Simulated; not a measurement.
K3Sb (P6₃/mmc, No. 194) was calculated with HSE06 (plane waves, PAW).

Run with plane-wave cutoff 500 eV, 4×4×2 k mesh (along the axes of the cell as run), gaussian smearing 0.02 eV, scalar-relativistic PAW data made under PBE.

Cell (relaxed with r²SCAN):

```
CELL_PARAMETERS angstrom
      6.07158     0.00000     0.00000
     -3.03579     5.25814     0.00000
      0.00000     0.00000    10.76207
ATOMIC_POSITIONS crystal
  Sb 0.33333 0.66667 0.25000
  Sb 0.66667 0.33333 0.75000
  K  0.00000 0.00000 0.25000
  K  0.00000 0.00000 0.75000
  K  0.33333 0.66667 0.58273
  K  0.66667 0.33333 0.08273
  K  0.33333 0.66667 0.91727
  K  0.66667 0.33333 0.41727
```

Q: Give the computed band gap.

A: 
- band gap = 0.95 eV (on the SCF k mesh)

Spin–orbit coupling is not included; with these elements it can move the gap by several tenths of an eV or more.

Computed values are for the static lattice.

The program is an electronic-structure code.
